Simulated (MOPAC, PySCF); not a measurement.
C₄H₆, SMILES `C1CC1=C`, neutral singlet in the gas phase. 

Cartesian coordinates (Å):
```xyz
10

C      1.6275     0.2359     0.3200
C      0.3496     0.0507     0.0687
C     -0.8302    -0.8041     0.1888
C     -0.8866     0.5552    -0.5264
H      2.2087    -0.5036     0.8582
H      2.1407     1.1339    -0.0030
H     -0.8922    -1.6977    -0.4218
H     -1.3193    -0.8871     1.1527
H     -1.4125     1.3637    -0.0314
H     -0.9856     0.5530    -1.6059
```
Charge 0, multiplicity 1.

All levels are single points at this geometry (B3LYP-D3(BJ)/def2-TZVP); Pople sets use spherical d functions. Orbital energies aren't observables, and empty levels follow the basis.

| level | HOMO (eV) | LUMO (eV) | gap (eV) | dipole (D) | vertical IE, Delta-SCF (eV) |
|---|---|---|---|---|---|
| B3LYP-D3(BJ)/def2-TZVP in PySCF | -7.20 | -0.10 | 7.10 | 0.45 | – |
| PBE-D3(BJ)/def2-TZVP in PySCF | -6.29 | -0.87 | 5.42 | 0.46 | – |
| B3LYP/6-311+G** in PySCF | -7.21 | -0.27 | 6.95 | 0.45 | – |
| B3LYP/6-31G* in PySCF | -6.87 | 0.46 | 7.33 | 0.41 | 9.51 |
| BP86/6-31G* in PySCF | -6.03 | -0.46 | 5.57 | 0.43 | – |
| M06-2X/6-31G* in PySCF | -8.42 | 1.55 | 9.96 | 0.38 | – |
| PBE/6-31G* in PySCF | -5.94 | -0.37 | 5.57 | 0.43 | 9.50 |
| HF/3-21G in PySCF | -9.87 | 4.73 | 14.60 | 0.31 | – |
| HF/STO-3G in PySCF | -8.52 | 8.37 | 16.89 | 0.20 | – |
| AM1 in MOPAC | -10.16 | 1.22 | 11.38 | 0.11 | – |
| PM3 in MOPAC | -10.20 | 1.08 | 11.28 | 0.14 | – |
| PM6 in MOPAC | -10.28 | 1.15 | 11.42 | 0.31 | – |
| PM7 in MOPAC | -10.39 | 0.95 | 11.35 | 0.22 | – |
